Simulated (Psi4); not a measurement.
**Two attempts at [S3]2− ([S3]2-)**

Aim: the excited states of [S3]2− ([S3]2-) at TD-HSE06/cc-pV(D+d)Z (C-PCM chlorobenzene, tdscf states 3, tdscf triplets also, triplets also).

The calculation is run with Psi4 1.11.

2 further runs of the same task are left out: 2 set aside as unsound or not needed.

## (1) Starting point

[S3]2− has 3 atoms, charge -2, and is taken as a singlet. The shape is that of a GFN2-xTB optimisation.

Bond lengths: S1–S2 2.028 Å, S2–S3 2.028 Å. Angles: S1–S2–S3 112.4°.

## (2) The input as first written

File s3.in:

```
memory 1600 MB

molecule geom {
  -2 1
  S
  S 1 r2
  S 2 r3 1 a3

  r2 = 2.0283
  r3 = 2.028093
  a3 = 112.36369
  symmetry c2v
  no_reorient
  no_com
}

set {
  basis cc-pV(D+d)Z
  scf_type pk
  tdscf_states 3
  tdscf_tda false
  tdscf_triplets also
  pcm true
}

pcm = {
  Units = Angstrom
  Medium {
    SolverType = CPCM
    Solvent = Chlorobenzene
  }
  Cavity {
    Type = GePol
    RadiiSet = Bondi
    Scaling = True
    Area = 0.3
    Mode = Implicit
  }
}

e, wfn = energy("td-hse06", return_wfn=True)
print_variables()
```

On the command line:

```console
$ psi4 -i s3.in -o s3.out -n 1
```

s3.out:

```text
Psi4 1.11 release

Molecule: geometry: Molecule is not complete, please use 'update_geometry'
                    once all variables are set.

RuntimeError:
Fatal Error: User specified point group (C2v(Z)) is not a subgroup of the highest detected point group (Cs(Z)). If this is because the symmetry increased, try to start the calculation again from the last geometry, after checking any symmetry-dependent input, such as DOCC.

Printing out the relevant lines from the Psithon --> Python processed input file:
    core.set_global_option("PCM", "true")
    parsedFile = os.path.join(os.getcwd(), '@pcmsolver.1544652.3131f3c2')
    with open(parsedFile, 'w') as tmp:
        tmp.write('\n'.join(['SECT toplevel 4 False', 'TAG F KW 2', 'STR UNITS 1 True', 'ANGSTROM', 'INT CODATA 1 False', '2010', 'SECT MEDIUM 1 True', 'TAG F KW 8', 'STR SOLVERTYPE 1 True', 'CPCM', 'STR SOLVENT 1 True', 'CHLOROBENZENE', 'BOOL NONEQUILIBRIUM 1 False', 'False', 'BOOL MATRIXSYMM 1 False', 'True', 'DBL CORRECTION 1 False', '0.0', 'STR DIAGONALINTEGRATOR 1 False', 'COLLOCATION', 'DBL DIAGONALSCALING 1 False', '1.07', 'DBL PROBERADIUS 1 False', '1.8897261245650618', 'SECT GREEN 1 False', 'TAG F KW 13', 'STR TYPE 1 False', 'VACUUM', 'STR DER 1 False', 'DERIVATIVE', 'DBL EPS 1 False', '1.0', 'DBL EPSDYN 1 False', '1.0', 'STR PROFILE 1 False', 'LOG', 'DBL EPS1 1 False', '1.0', 'DBL EPSDYN1 1 False', '1.0', 'DBL EPS2 1 False', '1.0', 'DBL EPSDYN2 1 False', '1.0', 'DBL CENTER 1 False', '188.9726124565062', 'DBL WIDTH 1 False', '9.44863062282531', 'DBL_ARRAY INTERFACEORIGIN 3 False', '0.0', '0.0', '0.0', 'INT MAXL 1 False', '50', 'SECT GREEN 0 False', 'TAG F KW 13', 'STR TYPE 1 False', 'VACUUM', 'STR DER 1 False', 'DERIVATIVE', 'DBL EPS 1 False', '1.0', 'DBL EPSDYN 1 False', '1.0', 'STR PROFILE 1 False', 'LOG', 'DBL EPS1 1 False', '1.0', 'DBL EPSDYN1 1 False', '1.0', 'DBL EPS2 1 False', '1.0', 'DBL EPSDYN2 1 False', '1.0', 'DBL CENTER 1 False', '188.9726124565062', 'DBL WIDTH 1 False', '9.44863062282531', 'DBL_ARRAY INTERFACEORIGIN 3 False', '0.0', '0.0', '0.0', 'INT MAXL 1 False', '50', 'SECT CAVITY 0 True', 'TAG F KW 10', 'STR TYPE 1 True', 'GEPOL', 'STR RADIISET 1 True', 'BONDI', 'BOOL SCALING 1 True', 'True', 'DBL AREA 1 True', '1.0713194477591061', 'STR MODE 1 True', 'IMPLICIT', 'STR NPZFILE 1 False', '', 'DBL MINRADIUS 1 False', '100.0', 'INT_ARRAY ATOMS 0 False', 'DBL_ARRAY RADII 0 False', 'DBL_ARRAY SPHERES 0 False', 'SECT MOLECULE 0 False', 'TAG F KW 2', 'DBL_ARRAY GEOMETRY 0 False', 'BOOL MEP 1 False', 'True', 'SECT CHARGEDISTRIBUTION 0 False', 'TAG F KW 2', 'DBL_ARRAY MONOPOLES 0 False', 'DBL_ARRAY DIPOLES 0 False']))
    core.set_local_option('PCM', 'PCMSOLVER_PARSED_FNAME', '@pcmsolver.1544652.3131f3c2')
--> e, wfn = energy("td-hse06", return_wfn=True)
    print_variables()

!----------------------------------------------------------------------------------!
!                                                                                  !
! Fatal Error: User specified point group (C2v(Z)) is not a subgroup of the        !
!     highest detected point group (Cs(Z)). If this is because the symmetry        !
!     increased, try to start the calculation again from the last geometry, after  !
!     checking any symmetry-dependent input, such as DOCC.                         !
!                                                                                  !
!----------------------------------------------------------------------------------!

    Psi4 run time: 0:00:00.05
```

It took 1.5 s on 1 thread of Intel Xeon Platinum 8259CL at 2.50GHz (Skylake/Cascade Lake), shared host; peak memory 0.14 GiB.

## (3) Reading the log

The program refused the input.

The log says `Fatal Error: User specified point group`. What is wrong: the symmetry typed doesn't match the structure or state. To mend it: symmetry c1 in place of c2v.

## (4) The mended input

File calc.inp:

```
memory 1.6 GB

molecule molecule1 {
  -2 1
  S
  S 1 r2
  S 2 r3 1 a3

  r2 = 2.0283
  r3 = 2.028093
  a3 = 112.36369
  symmetry c1
  no_reorient
  no_com
}

set {
  basis cc-pV(D+d)Z
  scf_type pk
  tdscf_states 3
  tdscf_tda false
  tdscf_triplets also
  pcm true
}

pcm = {
  Units = Angstrom
  Medium {
    SolverType = CPCM
    Solvent = Chlorobenzene
  }
  Cavity {
    Type = GePol
    RadiiSet = Bondi
    Scaling = True
    Area = 0.3
    Mode = Implicit
  }
}

energy('td-hse06')
```

On the command line:

```console
$ psi4 calc.inp calc.out -n 1
```

calc.out (excerpt; [...] marks lines left out):

```text
[...]
  Running in c1 symmetry.
[...]
  Nuclear repulsion =  173.783655171678504
[...]
  Multiplicity = 1
[...]
  Nalpha       = 25
  Nbeta        = 25
[...]
    Number of basis functions: 69
[...]
   @RKS iter   1: -1194.24911684368408   -2.92679e-01   7.32073e-03 ADIIS/DIIS
[...]
   @RKS iter   7: -1194.42572066517801   -1.77226e-07   9.96674e-07 DIIS
[...]
  @RKS Final Energy: -1194.42572066517801
   => Energetics <=
    Nuclear Repulsion Energy =            173.7836551716785038
    One-Electron Energy =               -2019.1316481025303347
    Two-Electron Energy =                 710.3699336822489840
    DFT Exchange-Correlation Energy =     -59.1521626276649570
    Empirical Dispersion Energy =           0.0000000000000000
    VV10 Nonlocal Energy =                  0.0000000000000000
    PCM Polarization Energy =              -0.2954987889098748
    Total Energy =                      -1194.4257206651777778
[...]
 Multipole Moments:
 ------------------------------------------------------------------------------------
     Multipole            Electronic (a.u.)      Nuclear  (a.u.)        Total (a.u.)
 ------------------------------------------------------------------------------------
 L = 1.  Multiply by 2.5417464519 to convert [e a0] to [Debye]
 Dipole X            :         -0.5590812            0.0000000           -0.5590812
 Dipole Y            :         -0.3749884           -0.0000000           -0.3749884
 Dipole Z            :          0.0000000            0.0000000            0.0000000
 Magnitude           :                                                    0.6731925
[...]
**********                               WARNING                                **********
**********       The names of excited state variables changed between 1.5       **********
[...]
**********                               WARNING                                **********
**********  Length-gauge rotatory strengths are **NOT** gauge-origin invariant  **********
[...]
                                    Excitation Energy         Total Energy        Oscillator Strength             Rotatory Strength
[...]
Excited State    1 (3 A):   0.08115 au   561.47 nm f = 0.0000
[...]
Excited State    2 (1 A):   0.10970 au   415.34 nm f = 0.0000
[...]
Excited State    3 (1 A):   0.14417 au   316.04 nm f = 0.0000
[...]
```

Run time: 95 s. Hardware: 1 thread of Intel Xeon Platinum 8259CL at 2.50GHz (Skylake/Cascade Lake), shared host; peak memory 0.47 GiB.

The roots found:

| excited state | energy (eV) | strength | label |
| --- | --- | --- | --- |
| 1 | 2.208 | 0.0000 | A 3 |
| 2 | 2.985 | 0.0001 | A 1 |
| 3 | 3.923 | 0.0000 | A 1 |

## (5) Results

Level: TD-HSE06/cc-pV(D+d)Z (C-PCM chlorobenzene, tdscf states 3, tdscf triplets also, triplets also).

| quantity | value |
| --- | --- |
| ground-state or mean-field energy | -1194.42572 Eh |
| HOMO energy (HSE06 Kohn–Sham orbitals) | -1.12 eV |
| LUMO energy (HSE06 Kohn–Sham orbitals) | 2.60 eV |
| HOMO–LUMO gap (to an unbound level, set by the basis) | 3.73 eV |
| solvent term in the energy | -775.8 kJ/mol |
| lowest excitation energy | 2.21 eV |

What this shows: Roots above 1.1 eV lie over the negative of the HOMO energy, where those of Rydberg kind are poorly described; valence roots are less touched.
